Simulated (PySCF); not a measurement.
**ethyl vinyl ether: calculation and literature**

Geometry (Å), atoms numbered from 1 in this order:
```xyz
13

C     2.1956    0.0099   -0.4129
C     1.4402    0.7053    0.4458
O     0.1145    0.6344    0.6312
C    -0.6121   -0.2740   -0.1637
C    -2.0689   -0.1799    0.2147
H     1.7943   -0.7364   -1.0998
H     3.2702    0.1930   -0.4337
H     1.8783    1.4473    1.1209
H    -0.4614   -0.0334   -1.2333
H    -0.2246   -1.2984   -0.0048
H    -2.6664   -0.8819   -0.3849
H    -2.2098   -0.4232    1.2780
H    -2.4500    0.8373    0.0424
```

PySCF 2.14.0 with density-fitted response routines calculation with shielding tensors at B3LYP/pcSseg-2 (GIAO) and PBE0-D3(BJ)/def2-SVP geometry; no relativistic terms, equivalent nuclei averaged, one conformer, no solvent.

Reference values: estimated from measurements, as parent shift plus tabulated substituent increment (solution, not stated per compound (mostly CDCl3 or CCl4); Pretsch, Buehlmann, Badertscher, Structure Determination of Organic Compounds, 4th ed. (2009)).
| atoms | quantity | reference | computed | computed, scaled |
| --- | --- | --- | --- | --- |
| C2 | δ $^{13}$C | 152.1 | 164.3 | 155.0 |
| C1 | δ $^{13}$C | 86.2 | 87.5 | 81.7 |

Reference values: measured (solution, not stated per compound (mostly CDCl3 or CCl4); Pretsch, Buehlmann, Badertscher, Structure Determination of Organic Compounds, 4th ed. (2009)).
```tsv
atoms	quantity	reference	computed	computed, scaled
H9/H10	δ $^{1}$H	3.66	3.57	3.52
H11/H12/H13	δ $^{1}$H	1.21	1.31	1.32
```

Computed shifts are σ(ref) − σ with the named reference compound (TMS for H and C) calculated as an isolated molecule at the same level. The measured values may be among those fitted. Expected solution values come from regression of measured δ (H and C: mostly CDCl3, vs TMS) on computed σ: $^{1}$H (scatter 0.18 ppm rms); $^{13}$C (scatter 2.4 ppm rms). A few per cent of atoms miss by over 2 rms, more outside the fitted compound classes.

Task: How far are the unscaled $^{13}$C shifts from the references?

Result: Mean signed difference +6.75 ppm, mean absolute 6.75 ppm over 2 comparisons; the largest is +12.2 ppm at C2 (alkene carbon bearing oxygen).

Task: How far are the unscaled $^{1}$H shifts from the references?

Result: Mean signed difference +0.00 ppm, mean absolute 0.10 ppm over 2 comparisons; the largest is +0.10 ppm at H11/H12/H13 (hydrogen on a methyl carbon).

4 of the 6 published NMR values on file for this molecule are compared.

Time and hardware: the B3LYP/pcSseg-2 NMR shielding run behind this (13 atoms in its input) took 29 s on one thread (processor not recorded).
